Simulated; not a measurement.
# Nudged elastic band run: C₄H₆O₂

Input file:

```yaml
crystal:
  periodic: [false, false, false]
  atoms:
    - { symbol: C, position_ang: [0.125673, -0.894273, 1.096736] }
    - { symbol: C, position_ang: [-0.013077, 0.157939, 0.039216] }
    - { symbol: C, position_ang: [1.249691, 0.769523, -0.482861] }
    - { symbol: O, position_ang: [2.345975, 0.319979, -0.289121] }
    - { symbol: C, position_ang: [-1.169118, 0.205733, -0.876812] }
    - { symbol: O, position_ang: [-1.055612, 1.113146, 0.181864] }
    - { symbol: H, position_ang: [0.767398, -1.709856, 0.734301] }
    - { symbol: H, position_ang: [-0.857802, -1.297461, 1.373424] }
    - { symbol: H, position_ang: [0.601121, -0.47221, 1.994493] }
    - { symbol: H, position_ang: [1.077373, 1.703054, -1.079786] }
    - { symbol: H, position_ang: [-1.0629, 0.625925, -1.886517] }
    - { symbol: H, position_ang: [-1.931722, -0.576799, -0.770936] }
basis:
  gaussian: { orbitals: def2-SVP }
hamiltonian:
  xc: pbe0
  dispersion: d4
neb:
  order_check: false
  images: 5
  f_tol: 0.03
  max_iterations: 60
  final_atoms:
    - { symbol: C, position_ang: [0.148528, -0.81650042, 1.03710961] }
    - { symbol: C, position_ang: [-0.18911706, 0.27165915, 0.05374342] }
    - { symbol: C, position_ang: [0.83964597, 1.14013632, -0.55878302] }
    - { symbol: O, position_ang: [2.00210082, 0.55283404, -0.41341942] }
    - { symbol: C, position_ang: [-1.3776405, 0.14456854, -0.83395837] }
    - { symbol: O, position_ang: [-1.41408948, 0.95911989, 0.28761159] }
    - { symbol: H, position_ang: [0.87540628, -1.5191745, 0.60562345] }
    - { symbol: H, position_ang: [-0.75700713, -1.36450235, 1.33112584] }
    - { symbol: H, position_ang: [0.59744668, -0.38392679, 1.94400359] }
    - { symbol: H, position_ang: [2.67046956, 1.1084497, -0.83684953] }
    - { symbol: H, position_ang: [-1.39103685, 0.65714307, -1.80398994] }
    - { symbol: H, position_ang: [-1.9277063, -0.80510667, -0.77821623] }
  initial_path:
    images:
      - { positions_ang: [[0.125673, -0.894273, 1.096736], [-0.013077, 0.157939, 0.039216], [1.249691, 0.769523, -0.482861], [2.345975, 0.319979, -0.289121], [-1.169118, 0.205733, -0.876812], [-1.055612, 1.113146, 0.181864], [0.767398, -1.709856, 0.734301], [-0.857802, -1.297461, 1.373424], [0.601121, -0.47221, 1.994493], [1.077373, 1.703054, -1.079786], [-1.0629, 0.625925, -1.886517], [-1.931722, -0.576799, -0.770936]] }
      - { positions_ang: [[0.12208216, -0.89297243, 1.10773817], [-0.03972205, 0.17044113, 0.04637448], [1.18890512, 0.83617809, -0.45041912], [2.25650661, 0.36347124, -0.5275241], [-1.19897745, 0.16910278, -0.88768275], [-1.12804615, 1.08210153, 0.19544279], [0.75749102, -1.69046583, 0.74583045], [-0.85900857, -1.28755345, 1.3825204], [0.57352575, -0.4489868, 2.01741722], [1.41979554, 1.68939722, -0.92809048], [-1.09873755, 0.5915782, -1.87862632], [-1.91681442, -0.63759168, -0.78897974]] }
      - { positions_ang: [[0.11849131, -0.89167187, 1.11874034], [-0.0663671, 0.18294326, 0.05353295], [1.12811923, 0.90283318, -0.41797723], [2.16703822, 0.40696347, -0.76592719], [-1.22883689, 0.13247257, -0.89855351], [-1.20048031, 1.05105706, 0.20902157], [0.74758404, -1.67107566, 0.75735991], [-0.86021514, -1.27764589, 1.39161679], [0.54593051, -0.42576361, 2.04034145], [1.76221807, 1.67574044, -0.77639496], [-1.13457511, 0.55723141, -1.87073564], [-1.90190683, -0.69838435, -0.80702347]] }
      - { positions_ang: [[0.11490047, -0.8903713, 1.12974252], [-0.09301215, 0.19544539, 0.06069143], [1.06733335, 0.96948826, -0.38553535], [2.07756982, 0.45045571, -1.00433029], [-1.25869634, 0.09584235, -0.90942426], [-1.27291446, 1.02001259, 0.22260036], [0.73767706, -1.65168549, 0.76888936], [-0.86142171, -1.26773834, 1.40071319], [0.51833526, -0.40254041, 2.06326567], [2.10464061, 1.66208366, -0.62469944], [-1.17041266, 0.52288461, -1.86284497], [-1.88699925, -0.75917703, -0.82506721]] }
      - { positions_ang: [[0.12610965, -0.86574767, 1.09886488], [-0.12504712, 0.22084998, 0.05837543], [0.99143756, 1.02637095, -0.44328458], [2.05241349, 0.48458182, -0.80736], [-1.29834439, 0.11208441, -0.88426896], [-1.3199728, 0.99971502, 0.24427077], [0.7835868, -1.60751516, 0.71446739], [-0.82661685, -1.29999301, 1.3775174], [0.54470573, -0.39633587, 2.02351164], [2.29325026, 1.477539, -0.69541614], [-1.24395406, 0.56763743, -1.84322662], [-1.90056826, -0.77448691, -0.80945022]] }
      - { positions_ang: [[0.13731882, -0.84112405, 1.06798725], [-0.15708209, 0.24625457, 0.05605943], [0.91554176, 1.08325364, -0.5010338], [2.02725716, 0.51870793, -0.61038971], [-1.33799244, 0.12832648, -0.85911367], [-1.36703114, 0.97941746, 0.26594118], [0.82949654, -1.56334483, 0.66004542], [-0.79181199, -1.33224768, 1.35432162], [0.57107621, -0.39013133, 1.98375761], [2.48185991, 1.29299435, -0.76613284], [-1.31749546, 0.61239025, -1.82360828], [-1.91413728, -0.78979679, -0.79383322]] }
      - { positions_ang: [[0.148528, -0.81650042, 1.03710961], [-0.18911706, 0.27165915, 0.05374342], [0.83964597, 1.14013632, -0.55878302], [2.00210082, 0.55283404, -0.41341942], [-1.3776405, 0.14456854, -0.83395837], [-1.41408948, 0.95911989, 0.28761159], [0.87540628, -1.5191745, 0.60562345], [-0.75700713, -1.36450235, 1.33112584], [0.59744668, -0.38392679, 1.94400359], [2.67046956, 1.1084497, -0.83684953], [-1.39103685, 0.65714307, -1.80398994], [-1.9277063, -0.80510667, -0.77821623]] }
```

Launched with:

```bash
$ dft run input.yaml --threads 2 --pin off --max-ram 3072MiB --backend cpu --events-out ev --progress --plain --runs-dir out
```

Output, in part (warnings, iteration lines, the closing report on the highest movable image, with atoms numbered from 0):

```
NEB end point (image 0): max|allowed force component| = 1.054e-2 eV/Å (the criterion of neb.relax_end_points is 1.000e-2)
NEB end point (image 6): max|allowed force component| = 1.287e-2 eV/Å (the criterion of neb.relax_end_points is 1.000e-2)
NEB iter   1: max|band force component| = 6.689e0 eV/Å  barrier→ = 4.1368 eV  barrier← = 1.7980 eV  Δτ_max = 0.1672 Å  (199 SCF iters)
NEB iter   2: max|band force component| = 3.456e0 eV/Å  barrier→ = 3.5369 eV  barrier← = 1.1981 eV  Δτ_max = 0.2000 Å  (164 SCF iters)
NEB iter   3: max|band force component| = 3.040e0 eV/Å  barrier→ = 3.3327 eV  barrier← = 0.9939 eV  Δτ_max = 0.1956 Å  (172 SCF iters)
NEB iter   4: max|band force component| = 1.656e0 eV/Å  barrier→ = 3.2368 eV  barrier← = 0.8980 eV  Δτ_max = 0.1315 Å  (162 SCF iters)
NEB iter   5: max|band force component| = 7.491e-1 eV/Å  barrier→ = 3.1474 eV  barrier← = 0.8086 eV  Δτ_max = 0.0904 Å  (162 SCF iters)
NEB iter   6: max|band force component| = 1.915e0 eV/Å  barrier→ = 3.1704 eV  barrier← = 0.8316 eV  CI = image 4  Δτ_max = 0.2000 Å  (162 SCF iters)
NEB iter   7: max|band force component| = 1.069e0 eV/Å  barrier→ = 3.7524 eV  barrier← = 1.4136 eV  CI = image 4  Δτ_max = 0.0995 Å  (167 SCF iters)
NEB iter   8: max|band force component| = 5.439e-1 eV/Å  barrier→ = 3.7101 eV  barrier← = 1.3713 eV  CI = image 4  Δτ_max = 0.0995 Å  (162 SCF iters)
NEB iter   9: max|band force component| = 3.073e-1 eV/Å  barrier→ = 3.6978 eV  barrier← = 1.3590 eV  CI = image 4  Δτ_max = 0.0573 Å  (160 SCF iters)
NEB iter  10: max|band force component| = 1.855e-1 eV/Å  barrier→ = 3.6942 eV  barrier← = 1.3554 eV  CI = image 4  Δτ_max = 0.0382 Å  (161 SCF iters)
NEB iter  11: max|band force component| = 1.487e-1 eV/Å  barrier→ = 3.6935 eV  barrier← = 1.3547 eV  CI = image 4  Δτ_max = 0.0126 Å  (158 SCF iters)
NEB iter  12: max|band force component| = 5.546e-2 eV/Å  barrier→ = 3.6919 eV  barrier← = 1.3531 eV  CI = image 4  Δτ_max = 0.0133 Å  (145 SCF iters)
NEB iter  13: max|band force component| = 3.922e-2 eV/Å  barrier→ = 3.6915 eV  barrier← = 1.3528 eV  CI = image 4  Δτ_max = 0.0131 Å  (143 SCF iters)
NEB iter  14: max|band force component| = 1.827e-2 eV/Å  barrier→ = 3.6912 eV  barrier← = 1.3524 eV  CI = image 4  Δτ_max = 0.0000 Å  (305 SCF iters)
Total energy: -8319.38416704 eV, -305.7317290575 hartree
Atom 0 at     0.133655    -0.844195     1.068750 Å, force    -0.002273     0.004214    -0.003097 eV/Å
Atom 1 at    -0.142262     0.221949     0.047635 Å, force     0.012990    -0.009678     0.007684 eV/Å
Atom 2 at     1.012695     0.953978    -0.521353 Å, force    -0.000746    -0.002282     0.003095 eV/Å
Atom 3 at     2.186063     0.420239    -0.350298 Å, force    -0.000014    -0.005495     0.002103 eV/Å
Atom 4 at    -1.315278     0.165494    -0.857747 Å, force    -0.004673     0.006209     0.003932 eV/Å
Atom 5 at    -1.294918     1.026664     0.236375 Å, force    -0.002386     0.003634    -0.004697 eV/Å
Atom 6 at     0.914849    -1.526303     0.703604 Å, force     0.001275     0.001946    -0.001049 eV/Å
Atom 7 at    -0.777296    -1.416580     1.288580 Å, force     0.001591    -0.002200     0.001044 eV/Å
Atom 8 at     0.494662    -0.389937     2.003485 Å, force    -0.001426     0.000106     0.000794 eV/Å
Atom 9 at     2.090756     1.413137    -0.961609 Å, force    -0.001408     0.006019    -0.003774 eV/Å
Atom 10 at    -1.265915     0.640281    -1.846012 Å, force    -0.001939    -0.001470    -0.002695 eV/Å
Atom 11 at    -1.960012    -0.720027    -0.777408 Å, force    -0.000992    -0.001003    -0.003340 eV/Å
Dipole moment:    -0.051847    -0.308828    -0.164719 e Å
```

The forces met the threshold. Neighbouring images differ by up to 1.7 eV, so the band resolves the path poorly. A vibrational analysis at the climbing image gives one clearly imaginary mode, 1985i cm⁻¹: a first-order saddle point. The orbitals stay closed-shell, which can raise the energy where a bond breaks towards radicals; this wasn't checked here.

Final band (atoms are numbered from 1 in the order of the input):

```
image  path coordinate (Å)  energy (eV)  C3–H10 (Å)  O4–H10 (Å)
    0                 0.00         0.00        1.12        2.04
    1                 0.38         0.07        1.12        2.01
    2                 0.76         0.48        1.11        1.88
    3                 1.14         2.03        1.12        1.56
    4                 1.52         3.69        1.25        1.17
    5                 1.97         2.64        1.63        0.97
    6                 2.41         2.34        1.85        0.97
```

The run took 3.2 min on 2 threads of Arm Neoverse V2, with other jobs on the host, peak memory 0.26 GiB.
